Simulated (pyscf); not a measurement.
O=Hf(OH)–OH + NH₃ → H₂N–Hf(OH)(OH)–OH (addition across a multiple bond or ene-type step; singlet surface; H–N broken, H–O, Hf–N formed). Optimised with ωB97X-D3(BJ)/def2-SVP in PySCF. Energies in kcal/mol from the separated reactants.

| level | barrier | reaction energy |
|---|---|---|
| ωB97X-D3(BJ)/def2-TZVP | [?] | [?] |
| PBE/def2-TZVP | [?] | -55.0 |
| r²SCAN/def2-TZVP | -27.0 | -60.9 |
| PBE0-D3(BJ)/def2-TZVP | -27.2 | -62.1 |
| M06-2X/def2-TZVP | -28.2 | -67.2 |
| ωB97M-D3(BJ)/def2-TZVP | -25.2 | -63.3 |

Fill in the missing entries.


- ωB97X-D3(BJ)/def2-TZVP, barrier: -28.3
- ωB97X-D3(BJ)/def2-TZVP, reaction energy: -66.2
- PBE/def2-TZVP, barrier: -24.9

On the reactant side the descent ends in an adduct with a Hf–N contact, 44.2 kcal/mol under the separated species and 15.9 kcal/mol under the saddle at ωB97X-D3(BJ)/def2-TZVP. At ωB97X-D3(BJ)/def2-TZVP, PBE, r²SCAN, PBE0-D3(BJ), M06-2X, ωB97M-D3(BJ) the saddle lies under the separated reactants, which points to a path from their complex (located at ωB97X-D3(BJ) alone). What is counted as formed (Hf–N) is already present as a longer contact in the reactant adduct; forming that adduct is a step of its own. At the saddle there is also a short H–Hf contact that neither side keeps. This is the saddle that the search found; another between the same sides may lie lower. Elements past Kr carry the def2 core potentials, without spin-orbit coupling.
